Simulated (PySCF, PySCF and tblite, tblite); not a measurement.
**C4H8O: conformers and averaged spectra**

Which conformers does C4H8O (`CCC(C)=O`) populate, and what do their averaged NMR parameters look like?

Computed with tblite 0.8.0 (tight binding) and PySCF 2.14.0 (DFT, with response routines of our own); each step states its level. Atoms count from 0 throughout.

### Step 1. The starting structure

13 atoms, charge 0, multiplicity 1; geometry from: MMFF94s geometry.

Bonds of the start (Å): C0–C1 1.53, C0–H5 1.09, C0–H6 1.09, C0–H7 1.09, C1–C2 1.52, C1–H8 1.10, C1–H9 1.10, C2–C3 1.51, C2–O4 1.20, C3–H10 1.11, C3–H11 1.10, C3–H12 1.11.

### Step 2. GFN2-xTB relaxation, conformer 1

The job: settings as JSON, then the geometry in Å.

```
{"job": {"xc": "GFN2-xTB", "basis": "xTB", "kind": "relax"}, "charge": 0, "multiplicity": 1}
C     -1.904600     0.037900    -0.108900
C     -0.508700    -0.078900     0.495300
C      0.578900     0.011300    -0.557000
C      1.983300     0.042200     0.001400
O      0.348800     0.061100    -1.737100
H     -2.059900    -0.747300    -0.851800
H     -2.662500    -0.052800     0.667100
H     -2.021700     1.001900    -0.608700
H     -0.396800    -1.043100     1.008900
H     -0.339300     0.707600     1.241400
H      2.114500    -0.743600     0.775000
H      2.707200    -0.097100    -0.816600
H      2.155900     1.031800     0.479200
```

Started as:

```bash
$ OMP_NUM_THREADS=1 python ens_run.py task.json out
```

The driver reads the study from task.json and runs its stages one after another.

Output:

```text
step      E/eV     max force
  0    -454.33582    0.741
  1    -454.35289    0.344
  2    -454.35870    0.225
  3    -454.35938    0.157
  4    -454.35978    0.047
  5    -454.35985    0.031
  6    -454.35992    0.022
  7    -454.35995    0.020
  8    -454.35997    0.010
  9    -454.35998    0.008
 10    -454.35999    0.007
 11    -454.36000    0.006
 12    -454.36000    0.007
 13    -454.36001    0.007
 14    -454.36001    0.008
 15    -454.36002    0.008
 16    -454.36003    0.008
 17    -454.36003    0.008
 18    -454.36004    0.009
 19    -454.36005    0.007
 20    -454.36005    0.005
 21    -454.36006    0.005
 22    -454.36006    0.006
 23    -454.36006    0.005
 24    -454.36007    0.005
 25    -454.36007    0.004
 26    -454.36007    0.004
 27    -454.36007    0.004
 28    -454.36008    0.005
 29    -454.36008    0.009
 30    -454.36009    0.010
 31    -454.36009    0.007
 32    -454.36010    0.005
 33    -454.36010    0.005
 34    -454.36011    0.007
 35    -454.36011    0.008
 36    -454.36012    0.009
 37    -454.36013    0.010
 38    -454.36014    0.014
 39    -454.36017    0.015
 40    -454.36020    0.019
 41    -454.36024    0.015
 42    -454.36027    0.016
 43    -454.36031    0.023
 44    -454.36035    0.021
 45    -454.36036    0.012
 46    -454.36037    0.007
 47    -454.36038    0.006
 48    -454.36038    0.007
 49    -454.36039    0.006
 50    -454.36039    0.003
```

Relaxing gained 0.025 eV and moved the atoms by 0.05 Å on average (rms).

**GFN2-xTB relaxation, conformer 2**

The job: settings as JSON, then the geometry in Å.

```
{"job": {"xc": "GFN2-xTB", "basis": "xTB", "kind": "relax"}, "charge": 0, "multiplicity": 1}
C      1.609900    -0.184900    -0.148900
C      0.513200     0.352800     0.759700
C     -0.727300     0.687300    -0.000400
C     -1.623000    -0.444200    -0.435100
O     -1.009900     1.852900    -0.290900
H      1.822100     0.534300    -0.946900
H      2.520700    -0.367300     0.412100
H      1.302100    -1.115500    -0.617800
H      0.871100     1.250600     1.280000
H      0.265100    -0.383100     1.550900
H     -2.551500    -0.059900    -0.856300
H     -1.116800    -1.060900    -1.177400
H     -1.880200    -1.061600     0.453300
```

Output:

```text
step      E/eV     max force
  0    -454.27123    2.468
  1    -454.28734    2.731
  2    -454.32986    0.285
  3    -454.33214    0.139
  4    -454.33523    0.206
  5    -454.33655    0.164
  6    -454.33735    0.083
  7    -454.33771    0.067
  8    -454.33803    0.062
  9    -454.33834    0.059
 10    -454.33867    0.059
 11    -454.33894    0.045
 12    -454.33917    0.049
 13    -454.33936    0.049
 14    -454.33955    0.035
 15    -454.33955    0.035
 16    -454.33963    0.027
 17    -454.33977    0.026
 18    -454.33981    0.035
 19    -454.33988    0.031
 20    -454.33996    0.015
 21    -454.33999    0.016
 22    -454.34004    0.023
 23    -454.34009    0.025
 24    -454.34014    0.020
 25    -454.34020    0.020
 26    -454.34025    0.019
 27    -454.34030    0.019
 28    -454.34034    0.018
 29    -454.34038    0.015
 30    -454.34042    0.015
 31    -454.34044    0.012
 32    -454.34046    0.011
 33    -454.34048    0.012
 34    -454.34050    0.013
 35    -454.34052    0.013
 36    -454.34054    0.013
 37    -454.34056    0.011
 38    -454.34058    0.013
 39    -454.34060    0.015
 40    -454.34063    0.014
 41    -454.34066    0.015
 42    -454.34069    0.018
 43    -454.34074    0.020
 44    -454.34081    0.020
 45    -454.34088    0.023
 46    -454.34096    0.026
 47    -454.34105    0.025
 48    -454.34111    0.019
 49    -454.34115    0.015
 50    -454.34119    0.017
 51    -454.34124    0.019
 52    -454.34128    0.017
 53    -454.34131    0.014
 54    -454.34134    0.015
 55    -454.34136    0.014
 56    -454.34139    0.017
 57    -454.34142    0.017
 58    -454.34146    0.013
 59    -454.34148    0.017
 60    -454.34150    0.010
 61    -454.34151    0.009
 62    -454.34153    0.010
 63    -454.34153    0.009
 64    -454.34155    0.009
 65    -454.34156    0.011
 66    -454.34159    0.010
 67    -454.34161    0.013
 68    -454.34163    0.015
 69    -454.34167    0.017
 70    -454.34173    0.019
 71    -454.34181    0.022
 72    -454.34193    0.030
 73    -454.34209    0.036
 74    -454.34234    0.047
 75    -454.34216    0.129
 76    -454.34276    0.037
 77    -454.34291    0.021
 78    -454.34301    0.018
 79    -454.34306    0.019
 80    -454.34313    0.022
 81    -454.34319    0.022
 82    -454.34325    0.027
 83    -454.34329    0.018
 84    -454.34333    0.019
 85    -454.34338    0.023
 86    -454.34344    0.023
 87    -454.34352    0.022
 88    -454.34363    0.030
 89    -454.34378    0.035
 90    -454.34403    0.042
 91    -454.34435    0.054
 92    -454.34460    0.067
 93    -454.34465    0.105
 94    -454.34524    0.048
 95    -454.34558    0.034
 96    -454.34602    0.032
 97    -454.34624    0.039
 98    -454.34638    0.043
 99    -454.34649    0.034
100    -454.34661    0.022
101    -454.34673    0.023
102    -454.34679    0.020
103    -454.34686    0.018
104    -454.34689    0.014
105    -454.34692    0.015
106    -454.34694    0.016
107    -454.34697    0.014
108    -454.34699    0.013
109    -454.34700    0.011
110    -454.34702    0.011
111    -454.34704    0.013
112    -454.34707    0.011
113    -454.34709    0.008
114    -454.34710    0.007
115    -454.34711    0.005
116    -454.34712    0.005
117    -454.34712    0.005
118    -454.34712    0.002
```

The energy fell by 0.076 eV, and the atoms moved 0.24 Å (root mean square).

### Step 3. DFT optimisation, start 1: PBE0-D3(BJ)/def2-SVP

The job: settings as JSON, then the geometry in Å.

```
{"job": {"kind": "geom", "xc": "PBE0", "basis": "def2-SVP", "d3": "d3bj", "grid": 1, "maxiter": 40}, "charge": 0, "multiplicity": 1}
C     -1.901630     0.057054    -0.103263
C     -0.508492    -0.102701     0.490581
C      0.580648    -0.021754    -0.560218
C      1.909302    -0.589369    -0.119264
O      0.407907     0.453538    -1.652147
H     -2.066192    -0.691890    -0.873455
H     -2.661630    -0.053947     0.666172
H     -2.005272     1.037692    -0.560984
H     -0.417944    -1.078225     0.976836
H     -0.320804     0.657377     1.252026
H      1.774351    -1.553465     0.364052
H      2.575271    -0.689972    -0.972022
H      2.361675     0.090537     0.600723
```

Output:

```text
step      E/eV     max force
  0     -6313.86537   1.0097
  1     -6313.92028   0.3181
  2     -6313.92692   0.6718
  3     -6313.91229   0.4971
  4     -6313.92909   0.1445
  5     -6313.93247   0.0846
  6     -6313.93236   0.2161
  7     -6313.93300   0.3922
  8     -6313.93265   0.2894
  9     -6313.93420   0.0336
 10     -6313.93432   0.0802
 11     -6313.93437   0.0379
 12     -6313.93439   0.0051
```

It took 51 s on 1 thread of Arm Neoverse V1, shared host; peak memory 0.43 GiB.

The energy fell by 0.069 eV, and the atoms moved 0.19 Å (root mean square).

### Step 4. DFT optimisation, start 2: PBE0-D3(BJ)/def2-SVP

The job: settings as JSON, then the geometry in Å.

```
{"job": {"kind": "geom", "xc": "PBE0", "basis": "def2-SVP", "d3": "d3bj", "grid": 1, "maxiter": 40}, "charge": 0, "multiplicity": 1}
C      1.626646    -0.107992    -0.204062
C      0.506809     0.280460     0.764880
C     -0.722491     0.684128    -0.024282
C     -1.656150    -0.450023    -0.361487
O     -0.924612     1.820987    -0.365795
H      1.846619     0.720615    -0.872822
H      2.529064    -0.357021     0.348776
H      1.341127    -0.969648    -0.803477
H      0.834257     1.131140     1.364324
H      0.276802    -0.558792     1.422008
H     -2.391369    -0.132109    -1.095769
H     -1.098231    -1.304137    -0.736606
H     -2.172859    -0.757121     0.546583
```

Output:

```text
step      E/eV     max force
  0     -6313.81710   0.6042
  1     -6313.84852   0.1570
  2     -6313.84914   0.0105
```

Run time: 11 s. Hardware: 1 thread of Arm Neoverse V1, shared host; peak memory 0.43 GiB.

Relaxing gained 0.032 eV and moved the atoms by 0.04 Å on average (rms).

### Step 5. Shieldings, conformer 1: PBE0/pcSseg-1

The job: settings as JSON, then the geometry in Å.

```
{"job": {"xc": "PBE0", "basis": "pcSseg-1", "kind": "nmr", "pop": true}, "charge": 0, "multiplicity": 1}
C     -1.907695     0.139375    -0.088750
C     -0.540172    -0.208713     0.462201
C      0.556869    -0.181702    -0.583127
C      1.951448    -0.507983    -0.104946
O      0.326158     0.087166    -1.737672
H     -2.197987    -0.559584    -0.886141
H     -2.673575     0.105870     0.699494
H     -1.907551     1.145887    -0.531013
H     -0.532734    -1.211661     0.926501
H     -0.243243     0.477056     1.276374
H      1.977910    -1.509744     0.352060
H      2.651295    -0.466966    -0.948666
H      2.266467     0.205875     0.672720
```

Output:

```text
coarse grid: 10392 points
cycle   1  E = -231.9967502434  dE =  4.684e-01  |g| = 7.932e-01  |ddm| = 2.994e+00
cycle   2  E = -231.6284570585  dE =  3.683e-01  |g| = 1.590e+00  |ddm| = 2.570e+00
cycle   3  E = -232.1209494742  dE = -4.925e-01  |g| = 1.625e-01  |ddm| = 2.022e+00
cycle   4  E = -232.1268780587  dE = -5.929e-03  |g| = 5.128e-02  |ddm| = 1.529e-01
cycle   5  E = -232.1274770797  dE = -5.990e-04  |g| = 7.703e-03  |ddm| = 4.189e-02
cycle   6  E = -232.1274880574  dE = -1.098e-05  |g| = 3.054e-03  |ddm| = 6.956e-03
cycle   7  E = -232.1274900510  dE = -1.994e-06  |g| = 7.366e-04  |ddm| = 3.544e-03
final grid: 99016 points
cycle   8  E = -232.1682738133  dE = -1.478e-05  |g| = 1.162e-02  |ddm| = 2.089e-02
cycle   9  E = -232.1682091963  dE =  6.462e-05  |g| = 2.187e-02  |ddm| = 2.447e-02
cycle  10  E = -232.1683003952  dE = -9.120e-05  |g| = 2.217e-03  |ddm| = 1.744e-02
cycle  11  E = -232.1683014542  dE = -1.059e-06  |g| = 1.154e-04  |ddm| = 1.780e-03
cycle  12  E = -232.1683014566  dE = -2.428e-09  |g| = 6.156e-05  |ddm| = 2.173e-04
cycle  13  E = -232.1683014575  dE = -9.072e-10  |g| = 1.273e-05  |ddm| = 6.318e-05
converged SCF energy = -232.1683014575

GIAO shielding tensors (ppm)
atom      isotropic    diamagn.    paramagn.     s11        s22        s33       span
  0 C      175.649     245.252     -69.603    171.991    173.496    181.460      9.468
  1 C      146.900     253.937    -107.037    124.221    138.006    178.474     54.254
  2 C      -25.492     249.596    -275.089   -112.915    -64.521    100.959    213.874
  3 C      153.643     251.753     -98.110    133.451    135.638    191.840     58.388
  4 O     -347.329     401.401    -748.730   -959.865   -435.436    353.315   1313.179
  5 H       30.155      29.237       0.918     26.308     27.807     36.350     10.042
  6 H       30.550      28.236       2.314     26.055     28.393     37.202     11.148
  7 H       30.182      29.535       0.647     26.346     27.813     36.385     10.039
  8 H       29.091      31.860      -2.769     24.940     29.383     32.949      8.009
  9 H       29.078      32.293      -3.215     24.927     29.375     32.932      8.006
 10 H       29.124      29.429      -0.305     26.052     28.886     32.436      6.384
 11 H       29.331      28.728       0.603     25.981     27.652     34.360      8.379
 12 H       29.132      29.759      -0.627     26.078     28.833     32.484      6.406
```

Wall time 13 s (1 thread of Arm Neoverse V1, shared host); peak memory 0.59 GiB.

Key values: HOMO -7.21 eV, LUMO -0.29 eV; dipole 2.87 D.

The fields below are evaluated on a grid from the run's orbitals.

Frontier orbitals at PBE0/pcSseg-1, with the share of their density that lies nearest to each atom:

```csv
orbital,energy (eV),lies on
HOMO,-7.21,"O4 64 %; C1, C3 about 10 % each; C2 7 %"
LUMO,-0.29,C2 45 %; O4 30 %
```

ELF in a plane through or near 7 of the atoms.

Ten even steps from '0' (0.00) to '9' (1.00):
```
0000000000000000000000000000
0000000000000000000000000000
0000000000000000000000000000
0000000000000000000000000000
0000000000000000000000000000
0000000000000011100023200000
0000000111000255300399940000
0000001344100466523799990000
0000012566311412376899991000
0000023432665841682399960000
0000378711962685755454310000
0001899986825241245551000000
0001899972258750025531000000
0000599920275286101110000000
0000046200697598400000000000
0000000001678874200000000000
0000000000234321000000000000
0000000000000000000000000000
0000000000000000000000000000
0000000000000000000000000000
```
The map spans 10.6 Å across and 8.6 Å up, centred on the molecule. Atoms in the plane (x, y in Å): C0 (1.9, -0.1), C1 (0.5, 0.5), C2 (-0.6, -0.5), C3 (-2.0, 0.0), O4 (-0.4, -1.7), H6 (2.7, 0.7), H11 (-2.7, -0.8).

On the surface of density 0.002 e/bohr³ the electrostatic potential runs from -1.75 V near O4 to 1.01 V near H10.

### Step 6. Single-point energy, conformer 1: PBE0/def2-TZVP

The job, as its differences from that of step 5:

```diff
@@ -1,2 +1,2 @@
-{"job": {"xc": "PBE0", "basis": "pcSseg-1", "kind": "nmr", "pop": true}, "charge": 0, "multiplicity": 1}
+{"job": {"xc": "PBE0", "basis": "def2-TZVP", "kind": "sp"}, "charge": 0, "multiplicity": 1}
 C     -1.907695     0.139375    -0.088750
```

Output:

```text
coarse grid: 10392 points
cycle   1  E = -232.1553143291  dE =  4.607e-01  |g| = 8.108e-01  |ddm| = 2.500e+00
cycle   2  E = -231.7606158850  dE =  3.947e-01  |g| = 1.643e+00  |ddm| = 6.218e+00
cycle   3  E = -232.2830777013  dE = -5.225e-01  |g| = 1.735e-01  |ddm| = 5.445e+00
cycle   4  E = -232.2896348821  dE = -6.557e-03  |g| = 5.693e-02  |ddm| = 1.558e-01
cycle   5  E = -232.2903627313  dE = -7.278e-04  |g| = 8.241e-03  |ddm| = 4.283e-02
cycle   6  E = -232.2903754479  dE = -1.272e-05  |g| = 3.278e-03  |ddm| = 9.596e-03
cycle   7  E = -232.2903777385  dE = -2.291e-06  |g| = 8.022e-04  |ddm| = 5.130e-03
final grid: 99016 points
cycle   8  E = -232.2814248629  dE = -4.610e-05  |g| = 1.144e-02  |ddm| = 5.318e-02
cycle   9  E = -232.2813640731  dE =  6.079e-05  |g| = 2.134e-02  |ddm| = 2.484e-02
cycle  10  E = -232.2814498304  dE = -8.576e-05  |g| = 2.362e-03  |ddm| = 2.032e-02
cycle  11  E = -232.2814509719  dE = -1.141e-06  |g| = 1.782e-04  |ddm| = 2.964e-03
cycle  12  E = -232.2814509790  dE = -7.150e-09  |g| = 6.568e-05  |ddm| = 2.125e-04
cycle  13  E = -232.2814509800  dE = -9.554e-10  |g| = 1.972e-05  |ddm| = 7.219e-05
converged SCF energy = -232.2814509800
```

Wall time 8.8 s (1 thread of Arm Neoverse V1, shared host); peak memory 0.79 GiB.

Key values: HOMO -7.19 eV, LUMO -0.30 eV; dipole 2.85 D.

### Step 7. Shieldings, conformer 2: PBE0/pcSseg-1

The job: settings as JSON, then the geometry in Å.

```
{"job": {"xc": "PBE0", "basis": "pcSseg-1", "kind": "nmr", "pop": false}, "charge": 0, "multiplicity": 1}
C      1.647540    -0.108262    -0.196288
C      0.518365     0.285502     0.754265
C     -0.730003     0.669772    -0.016804
C     -1.680866    -0.448439    -0.367827
O     -0.936672     1.812481    -0.347852
H      1.883709     0.720253    -0.880506
H      2.561264    -0.358532     0.362591
H      1.381531    -0.985556    -0.807216
H      0.817329     1.160808     1.349882
H      0.297995    -0.546061     1.443418
H     -2.425242    -0.096410    -1.092914
H     -1.142410    -1.322526    -0.765947
H     -2.196928    -0.782542     0.547469
```

Output:

```text
coarse grid: 10392 points
cycle   1  E = -231.9979682523  dE =  4.561e-01  |g| = 7.855e-01  |ddm| = 2.971e+00
cycle   2  E = -231.6462365204  dE =  3.517e-01  |g| = 1.565e+00  |ddm| = 2.338e+00
cycle   3  E = -232.1183042235  dE = -4.721e-01  |g| = 1.652e-01  |ddm| = 1.814e+00
cycle   4  E = -232.1244725742  dE = -6.168e-03  |g| = 5.193e-02  |ddm| = 1.541e-01
cycle   5  E = -232.1250841181  dE = -6.115e-04  |g| = 8.464e-03  |ddm| = 4.176e-02
cycle   6  E = -232.1250978426  dE = -1.372e-05  |g| = 3.256e-03  |ddm| = 7.557e-03
cycle   7  E = -232.1251001115  dE = -2.269e-06  |g| = 7.542e-04  |ddm| = 3.627e-03
final grid: 99016 points
cycle   8  E = -232.1654369303  dE = -8.794e-06  |g| = 1.224e-02  |ddm| = 1.916e-02
cycle   9  E = -232.1653592884  dE =  7.764e-05  |g| = 2.364e-02  |ddm| = 2.446e-02
cycle  10  E = -232.1654662986  dE = -1.070e-04  |g| = 2.055e-03  |ddm| = 1.765e-02
cycle  11  E = -232.1654672010  dE = -9.024e-07  |g| = 1.460e-04  |ddm| = 1.540e-03
cycle  12  E = -232.1654672054  dE = -4.316e-09  |g| = 6.063e-05  |ddm| = 2.161e-04
cycle  13  E = -232.1654672062  dE = -8.720e-10  |g| = 1.323e-05  |ddm| = 6.399e-05
converged SCF energy = -232.1654672062

GIAO shielding tensors (ppm)
atom      isotropic    diamagn.    paramagn.     s11        s22        s33       span
  0 C      170.736     246.995     -76.259    162.551    165.442    184.215     21.664
  1 C      145.302     251.591    -106.289    129.239    132.541    174.126     44.887
  2 C      -28.055     249.030    -277.084   -114.944    -69.827    100.607    215.551
  3 C      154.955     252.491     -97.536    132.043    144.039    188.783     56.740
  4 O     -357.092     399.853    -756.945   -952.408   -436.952    318.086   1270.494
  5 H       30.134      29.500       0.634     26.054     28.307     36.039      9.985
  6 H       30.034      28.472       1.561     26.323     27.118     36.659     10.336
  7 H       30.180      30.199      -0.019     26.031     29.300     35.208      9.177
  8 H       29.383      30.894      -1.511     26.475     27.712     33.960      7.485
  9 H       29.065      31.862      -2.797     26.429     28.490     32.275      5.846
 10 H       29.528      29.081       0.446     26.408     27.567     34.608      8.200
 11 H       28.809      30.798      -1.989     25.533     29.797     31.096      5.563
 12 H       29.257      29.116       0.142     26.292     28.272     33.208      6.916
```

Wall time 8.7 s (1 thread of Arm Neoverse V1, shared host); peak memory 0.61 GiB.

Key values: HOMO -7.13 eV, LUMO -0.35 eV; dipole 2.95 D.

### Step 8. Single-point energy, conformer 2: PBE0/def2-TZVP

The job, as its differences from that of step 7:

```diff
@@ -1,2 +1,2 @@
-{"job": {"xc": "PBE0", "basis": "pcSseg-1", "kind": "nmr", "pop": false}, "charge": 0, "multiplicity": 1}
+{"job": {"xc": "PBE0", "basis": "def2-TZVP", "kind": "sp"}, "charge": 0, "multiplicity": 1}
 C      1.647540    -0.108262    -0.196288
```

Output:

```text
coarse grid: 10392 points
cycle   1  E = -232.1579794278  dE =  4.471e-01  |g| = 8.019e-01  |ddm| = 2.494e+00
cycle   2  E = -231.7831053687  dE =  3.749e-01  |g| = 1.615e+00  |ddm| = 5.368e+00
cycle   3  E = -232.2813726873  dE = -4.983e-01  |g| = 1.765e-01  |ddm| = 4.654e+00
cycle   4  E = -232.2882234762  dE = -6.851e-03  |g| = 5.704e-02  |ddm| = 1.632e-01
cycle   5  E = -232.2889569765  dE = -7.335e-04  |g| = 8.763e-03  |ddm| = 4.226e-02
cycle   6  E = -232.2889716577  dE = -1.468e-05  |g| = 3.402e-03  |ddm| = 7.972e-03
cycle   7  E = -232.2889741635  dE = -2.506e-06  |g| = 8.018e-04  |ddm| = 5.690e-03
final grid: 99016 points
cycle   8  E = -232.2791506599  dE = -3.795e-05  |g| = 1.169e-02  |ddm| = 5.181e-02
cycle   9  E = -232.2790820842  dE =  6.858e-05  |g| = 2.234e-02  |ddm| = 2.271e-02
cycle  10  E = -232.2791765911  dE = -9.451e-05  |g| = 2.182e-03  |ddm| = 1.889e-02
cycle  11  E = -232.2791775492  dE = -9.581e-07  |g| = 2.216e-04  |ddm| = 2.572e-03
cycle  12  E = -232.2791775604  dE = -1.112e-08  |g| = 6.985e-05  |ddm| = 2.082e-04
cycle  13  E = -232.2791775615  dE = -1.143e-09  |g| = 1.816e-05  |ddm| = 8.874e-05
cycle  14  E = -232.2791775616  dE = -8.032e-11  |g| = 3.508e-06  |ddm| = 1.703e-05
converged SCF energy = -232.2791775616
```

It took 9.7 s on 1 thread of Arm Neoverse V1, shared host; peak memory 0.78 GiB.

Key values: HOMO -7.12 eV, LUMO -0.38 eV; dipole 2.95 D.

(Part 1 of 4 ends here.)
